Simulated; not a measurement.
Reaction: CH2O (SMILES C=O) → CHO (SMILES [CH]=O, doublet) + H (doublet) (the C-H bond breaks)
Each species at its own B3LYP-D3(BJ)/def2-TZVP minimum.

Total energies in hartree. UHF or UKS for unpaired electrons; spin-orbit terms are left out. Cores are frozen in correlated methods. No relativity. Where a partner has so few electrons that a lower coupled-cluster level is exact, that level stands in.

```csv
species,HF/cc-pVTZ,CCSD(T)/cc-pVTZ,HF/cc-pVQZ,CCSD(T)/cc-pVQZ,CCSDT(Q)/cc-pVTZ
1: CH2O (SMILES C=O),-113.91209,-114.33369,-113.92111,-114.36890,-114.33486
"2: CHO (SMILES O=[CH], doublet)",-113.29288,-113.68392,-113.30180,-113.71777,-113.68539
3: H (doublet),-0.49981,-0.49981,-0.49995,-0.49995,-0.49981
```

### Question
Work out the bond dissociation energy (enthalpy at 298 K, B3LYP-D3(BJ) rigid-rotor harmonic-oscillator terms) in kcal/mol: take Hartree-Fock from cc-pVQZ, extrapolate the CCSD(T) correlation energy as X^-3 (X = 3, 4), and add CCSDT(Q) - CCSD(T) in cc-pVTZ. The further terms named in the bracket sum to -0.01122 hartree. 1 hartree = 627.51 kcal/mol.

### Answer

Species 1: correlation (64·(-0.44779) - 27·(-0.42160))/37 = -0.46690; step -0.00117; E1 = -113.92111 + (-0.46690) + (-0.00117) = -114.38918
Species 2: correlation (64·(-0.41597) - 27·(-0.39104))/37 = -0.43416; step -0.00147; E2 = -113.30180 + (-0.43416) + (-0.00147) = -113.73743
Species 3: correlation (64·(0.00000) - 27·(0.00000))/37 = 0.00000; step +0.00000; E3 = -0.49995 + (0.00000) + (+0.00000) = -0.49995
-1·E1 +1·E2 +1·E3 -0.01122 = 0.14058 hartree = 88.2 kcal/mol.
